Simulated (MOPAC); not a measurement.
# PM7 run of C4H10O (1-methoxypropane)

Aim: the vertical ionisation energy of C4H10O (1-methoxypropane) at PM7, from 2 runs. 

The calculation is run with MOPAC 23.2.5.

8 further runs of the same task are left out: 1 that didn't finish, 7 set aside as unsound or not needed.

### 1 The system as given

C4H10O has 15 atoms, charge 0, and is taken as a singlet. As SMILES, `CCCOC`. Geometry: optimised at PM7. This is one conformer, not always the lowest.

Bond lengths: C1–C2 1.527 Å, C2–C3 1.532 Å, C3–O4 1.424 Å, O4–C5 1.413 Å, C1–H6 1.095 Å, C1–H7 1.095 Å, C1–H8 1.099 Å, C2–H9 1.105 Å, C2–H10 1.110 Å, C3–H11 1.104 Å, C3–H12 1.103 Å, C5–H13 1.098 Å, C5–H14 1.094 Å, C5–H15 1.094 Å. Some angles: C1–C2–C3 111.3°, C2–C3–O4 104.2°, C3–O4–C5 112.9°, C1–C2–H9 110.6°, C1–C2–H10 109.8°, C3–C2–H9 109.8°, C3–C2–H10 109.0°, C2–C1–H6 111.8°, C2–C1–H7 111.4°, C2–C1–H8 110.6°.

### 2 The harmonic vibrations at PM7

input.mop

```
force thermo(200,600,200) pm7 threads=1 aux(precision=6)
frequencies of C4H10O

C     -1.565710 +1    -0.745282 +1    -1.090015 +1
C     -0.401396 +1    -1.287359 +1    -0.263977 +1
C      0.689938 +1    -0.227745 +1    -0.079710 +1
O      0.170218 +1     0.639099 +1     0.923834 +1
C      1.027569 +1     1.725823 +1     1.209188 +1
H     -1.258601 +1    -0.497327 +1    -2.111212 +1
H     -2.383562 +1    -1.470876 +1    -1.153539 +1
H     -1.969419 +1     0.170046 +1    -0.635705 +1
H      0.027126 +1    -2.187441 +1    -0.741107 +1
H     -0.765759 +1    -1.608133 +1     0.734261 +1
H      1.635113 +1    -0.670810 +1     0.278595 +1
H      0.878921 +1     0.341986 +1    -1.004628 +1
H      0.482589 +1     2.272942 +1     1.989132 +1
H      1.990960 +1     1.378359 +1     1.594211 +1
H      1.165689 +1     2.360906 +1     0.328963 +1
```

Launch:

```sh
$ mopac input.mop
```

input.out:

```text
MOPAC v23.2.5
PM7 CALCULATION RESULTS
[...]
           Empirical Formula: C4 H10 O  =    15 atoms
      MOLECULAR POINT GROUP   :   C1
[...]
 DIPOLE           X         Y         Z       TOTAL
 POINT-CHG.     0.536     0.792    -1.200     1.534
 HYBRID        -0.064    -0.022     0.105     0.125
 SUM            0.472     0.770    -1.095     1.419
          GRADIENT NORM =   0.00595
[...]
          ZERO POINT ENERGY      78.539 KCAL/MOL
[...]
 FREQUENCY            47.78         C  5 -- H 14         +16.7% (869.0%)     23.8%
[...]
 FREQUENCY            58.49         C  1 -- C  2         +13.0% (854.4%)      0.0%
[...]
 FREQUENCY          2713.50         C  3 -- H 12         +49.0% ( 68.9%)     97.0%
[...]
 FREQUENCY          2744.55         C  2 -- H  9         +47.1% ( 67.5%)     96.8%
[...]
 FREQUENCY          2747.68         C  5 -- H 13         +38.1% ( 59.2%)     97.2%
[...]
 FREQUENCY          2782.20         C  1 -- H  6         +34.1% ( 56.1%)     95.8%
[...]
   TEMP. (K)   PARTITION FUNCTION   H.O.F.    ENTHALPY  HEAT CAPACITY ENTROPY
                                   KCAL/MOL   CAL/MOLE    CAL/K/MOL  CAL/K/MOL
 298.00  VIB.     0.1377D+03                  2745.0642    17.2432    18.9994
         ROT.     0.9927D+05                   888.2803     2.9808    25.8448
         INT.     0.1367D+08                  3633.3445    20.2240    44.8441
         TRA.     0.6169D+27                  1480.4672     4.9680    38.8232
         TOT.                      -56.521    5113.8117    25.1920    83.6673
 200.00  VIB.     0.2837D+02                  1348.5320    11.6456    13.3904
         ROT.     0.5458D+05                   596.1613     2.9808    24.6561
[...]
           FORCE CONSTANT IN CARTESIAN COORDINATES (Millidynes/A)
    ATOM   CHEMICAL       X               Y               Z
   NUMBER   SYMBOL  FORCE CONSTANT  FORCE CONSTANT  FORCE CONSTANT
      1       C        6.932693        6.451632        6.352260
      2       C        7.240385        6.987838        6.628414
      3       C        6.533316        7.179961        7.306528
      4       O        1.664726        6.841387        6.328102
      5       C        6.253659        7.336081        6.697537
      6       H        1.294315        1.147116        3.005809
      7       H        1.277836        3.576139        0.583156
      8       H        1.261795        1.540263        2.644463
      9       H        1.245739        1.647885        2.710146
     10       H        1.217651        1.623207        2.783639
[...]
 * JOB ENDED NORMALLY *
[...]
```

Run time: 0.14 s. Hardware: 1 thread of Intel Xeon 6975P-C (Granite Rapids), shared host.

### 3 The doublet cation: a single-point energy at PM7

job.mop

```
PM7 DISP 1SCF CHARGE=1 DOUBLET THREADS=1 AUX(PRECISION=6)
C4H10O

C -1.565710 1 -0.745282 1 -1.090015 1
C -0.401396 1 -1.287359 1 -0.263977 1
C 0.689938 1 -0.227745 1 -0.079710 1
O 0.170218 1 0.639099 1 0.923834 1
C 1.027569 1 1.725823 1 1.209188 1
H -1.258601 1 -0.497327 1 -2.111212 1
H -2.383562 1 -1.470876 1 -1.153539 1
H -1.969419 1 0.170046 1 -0.635705 1
H 0.027126 1 -2.187441 1 -0.741107 1
H -0.765759 1 -1.608133 1 0.734261 1
H 1.635113 1 -0.670810 1 0.278595 1
H 0.878921 1 0.341986 1 -1.004628 1
H 0.482589 1 2.272942 1 1.989132 1
H 1.990960 1 1.378359 1 1.594211 1
H 1.165689 1 2.360906 1 0.328963 1
```

Launch:

```sh
$ mopac job.mop
```

job.out (excerpt; [...] marks lines left out):

```text
MOPAC v23.2.5
PM7 CALCULATION RESULTS
[...]
           Empirical Formula: C4 H10 O  =    15 atoms
      MOLECULAR POINT GROUP   :   C1
[...]
     SCF FIELD WAS ACHIEVED
[...]
                              SUM =        157.39180 KCAL/MOL = FINAL HEAT OF FORMATION
          TOTAL ENERGY            =       -912.35492 EV
          ELECTRONIC ENERGY       =      -3583.93223 EV
          CORE-CORE REPULSION     =       2671.57732 EV
          COSMO AREA              =        127.75 SQUARE ANGSTROMS
          COSMO VOLUME            =        113.23 CUBIC ANGSTROMS
          IONIZATION POTENTIAL    =         16.425647 EV
          ALPHA SOMO LUMO (EV)    =        -16.439 -5.657
          BETA  SOMO LUMO (EV)    =        -16.426 -8.738
          NO. OF ALPHA ELECTRONS  =         16
          NO. OF BETA  ELECTRONS  =         15
          MOLECULAR WEIGHT        =         74.1224         POINT GROUP:  C1
[...]
                             CARTESIAN COORDINATES
   1    C       -1.565710000    -0.745282000    -1.090015000
[...]
              NET ATOMIC CHARGES AND DIPOLE CONTRIBUTIONS
  ATOM NO.   TYPE          CHARGE      No. of ELECS.   s-Pop       p-Pop
    1          C          -0.440997        4.4410     1.05344     3.38756
    2          C          -0.270141        4.2701     1.06363     3.20652
    3          C          -0.220100        4.2201     1.13121     3.08889
    4          O           0.314118        5.6859     1.90670     3.77919
    5          C          -0.371434        4.3714     1.11564     3.25579
    6          H           0.166044        0.8340     0.83396
    7          H           0.188119        0.8119     0.81188
    8          H           0.147659        0.8523     0.85234
    9          H           0.196888        0.8031     0.80311
   10          H           0.174831        0.8252     0.82517
   11          H           0.219053        0.7809     0.78095
   12          H           0.220890        0.7791     0.77911
[...]
 DIPOLE           X         Y         Z       TOTAL
 POINT-CHG.     2.999     2.245     1.412     4.004
 HYBRID         0.112     0.170     0.161     0.260
 SUM            3.111     2.415     1.573     4.241
[...]
                    (S**2)  =    0.757747
[...]
 * JOB ENDED NORMALLY *
[...]
```

Run time: 0.04 s. Hardware: 1 thread of Intel Xeon 6975P-C (Granite Rapids), shared host.

### 4 Results

Level: PM7.

| quantity | value |
| --- | --- |
| run 2, PM7: heat of formation | -56.5 kcal/mol |
| run 2, PM7: lowest harmonic wavenumber | 48 cm⁻¹ |
| run 2, PM7: highest harmonic wavenumber | 2782 cm⁻¹ |
| run 2, PM7: zero-point energy | 328.6 kJ/mol |
| doublet cation: total energy | -33.52842 Eh |
| doublet cation: HOMO energy (over α and β) | -16.43 eV |
| doublet cation: LUMO energy (over α and β) | -8.74 eV |
| doublet cation: dispersion energy | -3.22 kJ/mol |
| doublet cation: heat of formation | 157.4 kcal/mol |
| doublet cation: ⟨S²⟩ | 0.758 |
| vertical ionisation energy (to the doublet cation) | 9.276 eV |

What this shows: Removing an electron at fixed nuclei costs 9.28 eV (214 kcal/mol). All 39 modes (run 2, PM7) are real, so the shape is a minimum at this level.
